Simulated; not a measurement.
We consider hcp Ru, described by r²SCAN (plane waves, PAW).

Run with plane-wave cutoff 600 eV, 18×18×12 k mesh (along the axes of the cell as run), Fermi–Dirac smearing 0.1 eV, finite displacements, no spin polarisation, scalar-relativistic PAW data made under PBE.

Computed at the level's own relaxed cell.

Harmonic phonon frequencies (cm⁻¹; i marks an imaginary mode):

| q point | frequencies |
|---|---|
| Γ | 0 0 0 200 200 260 |
| M | 135 174 178 206 210 215 |
| A | 139 139 139 139 215 215 |
| L | (withheld) |

Question: What belongs in the gaps?

Answer: 
- L, frequencies: 158 158 182 182 252 252

No imaginary mode appears at these points.

The program is an electronic-structure code.
